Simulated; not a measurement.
## Molecular dynamics of BH6NO

The input (input.yaml):

```yaml
crystal:
  periodic: [false, false, false]
  atoms:
    - { symbol: B, position_ang: [-0.496, -0.6854, 0.2022] }
    - { symbol: "N", position_ang: [-0.0215, 1.0426, 0.3839] }
    - { symbol: H, position_ang: [-1.6104, -0.7807, -0.1224] }
    - { symbol: H, position_ang: [-0.0044, -1.3601, 1.0202] }
    - { symbol: H, position_ang: [0.5379, 0.5387, -0.7256] }
    - { symbol: O, position_ang: [0.5074, -0.6372, -1.2275] }
    - { symbol: H, position_ang: [0.5406, 1.2638, 1.1907] }
    - { symbol: H, position_ang: [-0.7796, 1.6973, 0.279] }
    - { symbol: H, position_ang: [1.3259, -1.079, -1.0004] }
magnetization:
  spin_polarized: true
basis:
  gaussian: { orbitals: "6-31G*" }
hamiltonian:
  xc: pbe
  dispersion: d4
md:
  timestep: 0.5
  n_steps: 150
  ensemble: nve
  temperature: 300.0
  initial_velocities: maxwell_boltzmann
  seed: 316233
```

Launched with:

```bash
$ dft run input.yaml --threads 1 --pin off --max-ram 2048MiB --backend cpu --events-out ev --progress --plain --runs-dir out
```

It starts from a rough guess of a transition structure, not a stationary point.

Output, in part (step lines, the closing report, with atoms numbered from 0):

```
md step     0: t =     0.00 fs  T =   300.0 K  F+E_penalty+E_count = -4305.33897912 eV  E_kin = 0.271446 eV  conserved = -4305.06753312 eV  (26 SCF iters)
[... lines left out ...]
Total energy: -4305.66548201 eV, -158.2302879792 hartree
Atom 0 at    -0.308573    -0.800754    -0.344804 Å, force    -1.274113    -0.774172    -0.299529 eV/Å
Atom 1 at    -0.106963     1.658861     0.851811 Å, force     1.367460    -1.609555     2.961268 eV/Å
Atom 2 at    -1.434359    -0.413301    -0.769992 Å, force     1.025206    -0.010427     0.317763 eV/Å
Atom 3 at    -0.255594    -1.165265     0.838232 Å, force     0.478064     0.312328    -0.537892 eV/Å
Atom 4 at    -0.603161     2.212719     0.209605 Å, force    -1.928154     0.783404    -0.862681 eV/Å
Atom 5 at     0.514618    -1.254109    -1.368343 Å, force     1.137068     0.380134     0.953386 eV/Å
Atom 6 at     0.544835     2.327219     1.267712 Å, force     0.725719     0.088362    -0.204503 eV/Å
Atom 7 at    -0.603746     1.352840     1.755821 Å, force    -0.152884     0.512591    -2.133644 eV/Å
Atom 8 at     1.425037    -1.569007    -1.060255 Å, force    -1.378367     0.317335    -0.194168 eV/Å
Dipole moment:     0.250791     0.436497     0.410264 e Å
```

The steps, from the saved trajectory:

| time (fs) | T (K) | potential energy less start (eV) | conserved less start (meV/atom) |
| --- | --- | --- | --- |
| 0 | 300 | 0.000 | 0.00 |
| 2.5 | 184 | 0.107 | 0.24 |
| 5 | 275 | 0.023 | 0.11 |
| 7.5 | 288 | 0.014 | 0.31 |
| 10 | 576 | -0.250 | -0.09 |
| 12.5 | 639 | -0.305 | 0.16 |
| 15 | 856 | -0.502 | 0.07 |
| 17.5 | 939 | -0.577 | 0.15 |
| 20 | 890 | -0.533 | 0.05 |
| 22.5 | 888 | -0.531 | 0.08 |
| 25 | 1022 | -0.653 | 0.03 |
| 27.5 | 1048 | -0.675 | 0.19 |
| 30 | 1214 | -0.828 | -0.06 |
| 32.5 | 1183 | -0.798 | 0.08 |
| 35 | 1232 | -0.842 | 0.17 |
| 37.5 | 1323 | -0.926 | 0.01 |
| 40 | 1107 | -0.729 | 0.17 |
| 42.5 | 1034 | -0.664 | -0.02 |
| 45 | 1007 | -0.638 | 0.18 |
| 47.5 | 1117 | -0.739 | 0.03 |
| 50 | 984 | -0.617 | 0.18 |
| 52.5 | 912 | -0.553 | 0.05 |
| 55 | 854 | -0.499 | 0.24 |
| 57.5 | 1034 | -0.665 | -0.07 |
| 60 | 820 | -0.468 | 0.24 |
| 62.5 | 742 | -0.399 | 0.08 |
| 65 | 713 | -0.372 | 0.24 |
| 67.5 | 932 | -0.573 | -0.05 |
| 70 | 803 | -0.453 | 0.21 |
| 72.5 | 727 | -0.386 | 0.05 |
| 75 | 664 | -0.326 | 0.32 |

All steps were run. The conserved energy stayed within 0.42 meV per atom of its start (net change 0.32 meV per atom), so the integration is sound. The kinetic energy rose, since the run started high on the potential surface and went downhill. It ends in pieces (BH3O + H3N), so much of that is their flight and rotation, not heat. A run of 0.075 ps of so small a system gives no equilibrium averages. The orbitals were unrestricted but ended closed-shell.

The planned step would form B1–O6, N2–H5 and break B1–N2, H5–O6. These pairs go: B1–O6 1.75 → 1.39 Å, N2–H5 1.34 → 0.98 Å, B1–N2 1.80 → 2.74 Å, H5–O6 1.28 → 3.97 Å. In the last frame they stand as after the step (other bonds may differ from the relaxed reactants and products). It ends as BH3O + H3N. Pairs count as bonded within 1.25 times the sum of covalent radii (0.12 Å more for H–H).

Last frame:

```xyz
9
Properties=species:S:1:pos:R:3
B -0.309 -0.801 -0.345
N -0.107 1.659 0.852
H -1.434 -0.413 -0.770
H -0.256 -1.165 0.838
H -0.603 2.213 0.210
O 0.515 -1.254 -1.368
H 0.545 2.327 1.268
H -0.604 1.353 1.756
H 1.425 -1.569 -1.060
```

The run took 110 s on 1 thread of AMD EPYC 9B45 (Zen 5), on a shared host, peak memory 0.14 GiB.
